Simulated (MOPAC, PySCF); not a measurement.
C$_{5}$H$_{5}$N, SMILES `c1cnccc1`, neutral singlet in the gas phase. 

Cartesian coordinates (Å):
SMILES: c1ccncc1
```xyz
11

C     -0.0762     1.1845     0.0229
C      1.1561     0.5537     0.0684
C      1.1894    -0.8330     0.0389
N      0.1025    -1.5939    -0.0308
C     -1.0731    -0.9764    -0.0739
C     -1.2176     0.4032    -0.0499
H     -0.1458     2.2663     0.0438
H      2.0769     1.1216     0.1258
H      2.1401    -1.3586     0.0732
H     -1.9486    -1.6177    -0.1307
H     -2.2037     0.8504    -0.0877
```
Charge 0, spin multiplicity 1.

All levels are single points at this geometry (PBE0-D3(BJ)/def2-TZVP); Pople sets use spherical d functions. Orbital energies aren't observables, and empty levels follow the basis.

| level | HOMO (eV) | LUMO (eV) | gap (eV) | dipole (D) | vertical IE, Delta-SCF (eV) |
|---|---|---|---|---|---|
| PBE-D3(BJ)/def2-TZVP in PySCF | -5.84 | -1.76 | 4.08 | 2.16 | 9.28 |
| PBE0-D3(BJ)/def2-TZVP in PySCF | -7.41 | -0.81 | 6.60 | 2.22 | 9.47 |
| B3LYP/6-311+G** in PySCF | -7.20 | -1.09 | 6.12 | 2.36 | – |
| BP86/6-31G* in PySCF | -5.62 | -1.44 | 4.19 | 2.12 | – |
| M06-2X/6-31G* in PySCF | -8.55 | 0.49 | 9.04 | 2.20 | – |
| HF/6-31G* in PySCF | -9.36 | 3.41 | 12.77 | 2.33 | – |
| AM1 in MOPAC | -10.08 | 0.17 | 10.24 | 1.97 | – |
| PM3 in MOPAC | -10.17 | 0.00 | 10.17 | 1.95 | – |
| PM6 in MOPAC | -10.16 | -0.13 | 10.03 | 2.32 | – |
